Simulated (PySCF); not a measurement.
HClO, charge +1, doublet, geometry from GFN2-xTB (a state made from the parent by changing its charge; the spin is typed, not shown lowest). Base run: PBE/3-21G run with PySCF.

PySCF was given this input:
```python
from pyscf import gto, scf, dft

mol = gto.Mole()
mol.atom = '''
    O    -0.04383216    1.02148558    0.01469068
    H    -0.96672120    1.40203158    0.00503415
    Cl    0.07749285   -0.56317154   -0.00720939
'''
mol.basis = '3-21g'
mol.charge = 1
mol.spin = 1
mol.verbose = 3
mol.build()

mf = dft.UKS(mol)
mf.xc = 'pbe'
mf.kernel()
mf.analyze()
```

The base run was repeated with changes; each row names its change, and settings that it needs were set with it.

```csv
change,ΔE vs base (eV),<S^2>,SCF cycles,outcome
base,0.00,0.751,9,converged
charge = 3; multiplicity = 2,52.36,0.781,14,converged
charge = 2; multiplicity = 1,-,-,50,not converged
reference = restricted open-shell,0.01,0.750,9,converged
charge = 1; multiplicity = 4,4.41,3.752,10,converged
charge = 1; multiplicity = 6,[?],[?],9,converged
charge = 0; multiplicity = 1,-10.14,0.000,8,converged
charge = 2; multiplicity = 3,[?],[?],10,converged
```

Problem. Fill in the missing entries.

Solution. 
- charge = 1; multiplicity = 6, ΔE vs base (eV): 17.59
- charge = 1; multiplicity = 6, <S^2>: 8.752
- charge = 2; multiplicity = 3, ΔE vs base (eV): 20.69
- charge = 2; multiplicity = 3, <S^2>: 2.002

Open shells are given as the SCF converged; they aren't shown to be the lowest states, and a large step between rows can be another state.

All states are at the same geometry, so the differences are vertical. Another spin state of an ion may lie lower. Anions depend strongly on diffuse functions, and one that lies above the neutral species isn't bound at this level. A row whose <S^2> is well above S(S+1) is a mixture of spin states.
